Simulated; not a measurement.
The input, for the program:

```yaml
crystal:
  periodic: [false, false, false]
  atoms:
    - {symbol: C, position_ang: [0.000000, 0.000000, -1.356800]}
    - {symbol: N, position_ang: [0.000000, 0.000000, -0.175700]}
    - {symbol: Si, position_ang: [0.000000, 0.000000, 1.532500]}
basis:
  gaussian: {orbitals: STO-3G, fitting: {mean_field: def2-universal-jkfit}}
total_charge: 1
magnetization: {spin_polarized: true, initial_magnetization: 2}
hamiltonian: {xc: {name: PBE0}}
correlation: {method: ccsdt, electrons: outside_noble_gas}
scf: {lower_state_search: light}
```

```sh
$ dft run in.yaml --threads 1 --pin off --events-out ev --progress --plain --max-ram 2393MiB
```

Output:

```
280 factors; integrals over basis functions are off by at most 7.5e-3 eV
mean field evaluation 1: about -10246.1730 eV, gradient 3.2e1 eV
mean field evaluation 2: about -10246.1760 eV, gradient 3.2e1 eV
mean field evaluation 4: about -10261.4510 eV, gradient 1.3e1 eV
mean field evaluation 8: about -10262.6714 eV, gradient 2.0e0 eV
mean field evaluation 16: about -10262.7217 eV, gradient 4.3e-4 eV
mean field evaluation 32: about -10215.1546 eV, gradient 4.6e1 eV
mean field evaluation 64: about -10262.7217 eV, gradient 3.9e-6 eV
mean field -10262.72169642 eV, -377.1480660207 hartree, gradient 3.9e-6 eV, S^2 2.046783; 2 other end points of the search recorded, 0 dependent functions left out
7 core orbitals not correlated: weight in the atoms' cores, before any rotation towards them, 1.000 or more for the frozen orbitals, at most 0.000 for the correlated occupied ones
reference -10241.85168887 eV, -376.3811073897 hartree; 7, 5 occupied and 5, 7 virtual orbitals, 280 factors
second order -4.47222495 eV of doubles, -0.28479034 eV of singles
cycle   1  -4.50657606 eV  change    2.4e-1 eV  update   1.4e-1
cycle   2  -4.91797667 eV  change   -4.1e-1 eV  update   8.8e-2
cycle   3  -5.19137806 eV  change   -2.7e-1 eV  update   3.2e-2
cycle   4  -5.23968533 eV  change   -4.8e-2 eV  update   1.7e-2
cycle   5  -5.25998235 eV  change   -2.0e-2 eV  update   1.2e-2
cycle   6  -5.27438140 eV  change   -1.4e-2 eV  update   5.9e-3
cycle   7  -5.27706666 eV  change   -2.7e-3 eV  update   3.5e-3
cycle   8  -5.27605257 eV  change    1.0e-3 eV  update   2.2e-3
cycle   9  -5.27716606 eV  change   -1.1e-3 eV  update   1.2e-3
cycle  10  -5.27661031 eV  change    5.6e-4 eV  update   7.9e-4
cycle  11  -5.27665304 eV  change   -4.3e-5 eV  update   4.9e-4
cycle  12  -5.27648450 eV  change    1.7e-4 eV  update   2.7e-4
cycle  13  -5.27650554 eV  change   -2.1e-5 eV  update   1.2e-4
cycle  14  -5.27650155 eV  change    4.0e-6 eV  update   5.9e-5
cycle  15  -5.27651007 eV  change   -8.5e-6 eV  update   2.8e-5
cycle  16  -5.27649287 eV  change    1.7e-5 eV  update   1.6e-5
cycle  17  -5.27648428 eV  change    8.6e-6 eV  update   6.3e-6
cycle  18  -5.27648609 eV  change   -1.8e-6 eV  update   3.1e-6
cycle  19  -5.27648433 eV  change    1.8e-6 eV  update   1.8e-6
cycle  20  -5.27648464 eV  change   -3.1e-7 eV  update   1.0e-6
Total energy: -10247.12817352 eV, -376.5750146238 hartree
```

Ran on 1 thread of Arm Neoverse V2, shared host: 1.7 s wall, 0.21 GiB peak host memory.
